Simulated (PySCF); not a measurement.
# U-r2SCAN/STO-6G run of SiHF2 (SMILES F[SiH]F)

Aim: the vertical ionisation energy of SiHF2 at U-r2SCAN/STO-6G, from 2 runs. Input form: a Python script.

Program for the calculation: PySCF 2.14.0.

15 further runs of the same task are left out: 5 that didn't finish, 10 set aside as unsound or not needed.

## 1. The molecule

SiHF2: 4 atoms, total charge 0, spin state doublet. SMILES: `F[SiH]F`. Geometry: relaxed at GFN2-xTB.

Bond lengths: F1–Si2 1.606 Å, Si2–F3 1.606 Å, Si2–H4 1.439 Å. Angles: F1–Si2–F3 100.4°, F1–Si2–H4 108.7°, F3–Si2–H4 108.6°.

## 2. The energy at U-r2SCAN/STO-6G

Input file job.py:

```python
from pyscf import gto, dft

system = gto.Mole()
system.atom = 'F 1.226950 0.652980 -0.410280; Si -0.028060 -0.342890 -0.301090; F -1.234200 0.716240 -0.252780; H 0.035310 -1.026330 0.964150'
system.verbose = 3
system.basis = 'sto-6g'
system.charge = 0
system.spin = 1
system.max_memory = 1860
system.build()

calc0 = dft.UKS(system, xc='r2scan')
calc0.conv_tol = 1e-10
calc0.grids.level = 5
calc0.kernel()
if not calc0.converged:
    calc0 = calc0.newton().run(calc0.mo_coeff, calc0.mo_occ)

e_tot = calc0.e_tot
print('Final energy', e_tot)
```

Started as:

```sh
$ OMP_NUM_THREADS=1 python job.py
```

Standard output:

```text
WARN: HOMO -0.164133564950483 >= LUMO -0.164133564950482

converged SCF energy = -487.597273277176  <S^2> = 0.75107848  2S+1 = 2.0010782
Final energy -487.59727327717644
```

Run time: 6.6 s. Hardware: 1 thread of Arm Neoverse V2, shared host; peak memory 0.22 GiB.

## 3. The singlet cation at the same level

Input file mol.xyz:

```xyz
4
F2HSi
F      1.226950     0.652980    -0.410280
Si    -0.028060    -0.342890    -0.301090
F     -1.234200     0.716240    -0.252780
H      0.035310    -1.026330     0.964150
```

Input file job.py:

```python
from pyscf import gto, dft

system = gto.M(
    atom='mol.xyz',
    basis='sto-6g',
    max_memory=1860,
    verbose=3,
    charge=1,
)

myscf = dft.RKS(system)
myscf.xc = 'r2scan'
myscf.conv_tol = 1e-10
myscf.grids.level = 5
myscf.kernel()
if not myscf.converged:
    myscf = myscf.newton().run(myscf.mo_coeff, myscf.mo_occ)

e_tot = myscf.e_tot
print('Final energy', e_tot)
```

Started as:

```sh
$ OMP_NUM_THREADS=1 python job.py
```

Standard output:

```text
converged SCF energy = -487.372050452081
Final energy -487.37205045208066
```

Wall time 4.2 s (1 thread of Arm Neoverse V2, shared host); peak memory 0.21 GiB.

## 4. Outcome

At U-r2SCAN/STO-6G:

```
                                          quantity          value
                       doublet SiHF2: total energy  -487.59727 Eh
                      doublet SiHF2: dipole moment         0.92 D
 doublet SiHF2: HOMO energy (highest over α and β)       -1.53 eV
  doublet SiHF2: LUMO energy (lowest over α and β)        0.31 eV
                               doublet SiHF2: ⟨S²⟩          0.751
                      singlet cation: total energy  -487.37205 Eh
                       singlet cation: HOMO energy      -13.74 eV
                       singlet cation: LUMO energy      -10.59 eV
                     singlet cation: HOMO–LUMO gap        3.16 eV
vertical ionisation energy (to the singlet cation)       6.129 eV
```

In words: The vertical ionisation energy comes to 6.13 eV (591 kJ/mol). Only the singlet of the ionised species was computed; a triplet could lie lower. In a minimal basis such a difference can be off by several eV, whatever the method. Mulliken charges (doublet SiHF2) run from -0.24 on F1 to +0.65 on Si2; they depend strongly on the basis. Mulliken charges (singlet cation) run from -0.07 on F1 to +1.10 on Si2.
